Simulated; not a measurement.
A nudged elastic band was laid between two geometries of BClH2 + H4Si (9 atoms, charge 0, multiplicity 1).

Level of theory: RKS BLYP-D4/cc-pVDZ.

```yaml
movable_images: 5
climbing_image: yes
spring: 5.0 eV/Å²
optimiser: quadratic models (default)
start_path: through a guess of the saddle point
force_threshold: 0.05 eV/Å
iteration_limit: 60
end_points: relaxed
```

First end point:

```xyz
9
Properties=species:S:1:pos:R:3
B -0.091 0.544 0.136
Cl 0.501 1.643 1.393
H 0.728 -0.046 -0.525
H -1.281 0.488 -0.052
Si 0.133 -2.776 1.041
H -0.340 -3.078 -0.352
H 1.633 -2.729 1.078
H -0.375 -3.820 1.994
H -0.413 -1.434 1.460
```

Last end point:

```xyz
9
Properties=species:S:1:pos:R:3
B -0.087 -0.482 -0.142
Cl 0.282 0.652 2.051
H 0.793 0.144 -0.692
H -1.226 -0.085 -0.258
Si 0.224 -2.390 0.479
H -0.281 -3.371 -0.554
H 1.663 -2.736 0.772
H -0.552 -2.669 1.755
H -0.321 -0.272 2.761
```

Question: Which bonds break or form, and what moves?

Answer: Bonds broken: B1–Cl2, Si5–H9. Bonds formed: B1–Si5, Cl2–H9. BClH2 + H4Si becomes BH5Si + ClH.

Question: Give the energies along the band, and the barrier.

Answer: It converged. The highest image is number 4 of 0 to 6, 30.4 kcal/mol above the first end and 5.8 kcal/mol above the last; the last end lies 24.6 kcal/mol above the first. A vibrational analysis at the climbing image gives one clearly imaginary mode, 324i cm⁻¹: a first-order saddle point. The orbitals stay closed-shell, which can raise the energy where a bond breaks towards radicals; this wasn't checked here.

| image | path coordinate (Å) | energy (kcal/mol) | B1–Cl2 (Å) | Si5–H9 (Å) | B1–Si5 (Å) |
| --- | --- | --- | --- | --- | --- |
| 0 | 0.00 | 0.0 | 1.77 | 1.51 | 3.45 |
| 1 | 0.88 | 0.1 | 1.77 | 1.51 | 3.49 |
| 2 | 1.76 | 0.7 | 1.79 | 1.52 | 3.12 |
| 3 | 2.65 | 7.8 | 1.89 | 1.58 | 2.52 |
| 4 | 3.53 | 30.4 | 2.38 | 2.11 | 2.09 |
| 5 | 4.41 | 27.1 | 2.51 | 2.67 | 2.03 |
| 6 | 5.29 | 24.6 | 2.50 | 3.16 | 2.03 |

Question: What is the geometry of the highest image?

Answer: 
```xyz
9
Properties=species:S:1:pos:R:3:forces:R:3
B -0.217 -0.406 0.144 0.00 0.00 0.00
Cl 0.285 0.856 2.096 0.00 0.00 0.00
H 0.609 0.060 -0.600 0.00 0.00 0.00
H -1.394 -0.163 0.059 0.00 0.00 0.00
Si 0.183 -2.382 0.690 0.00 0.00 0.00
H -0.179 -3.017 -0.632 0.00 0.00 0.00
H 1.619 -2.696 1.009 0.00 0.00 0.00
H -0.697 -2.955 1.768 0.00 0.00 0.00
H 0.286 -0.505 1.638 0.00 0.00 0.00
```

Question: What are the harmonic wavenumbers there?

Answer: 324i, 123, 187, 284, 416, 449, 538, 634, 645, 757, 853, 899, 919, 973, 1085, 1708, 2105, 2141, 2151, 2550, 2666 cm⁻¹.

The run took 6.6 min on 1 thread of Arm Neoverse V2, with other jobs on the host, peak memory 0.13 GiB.
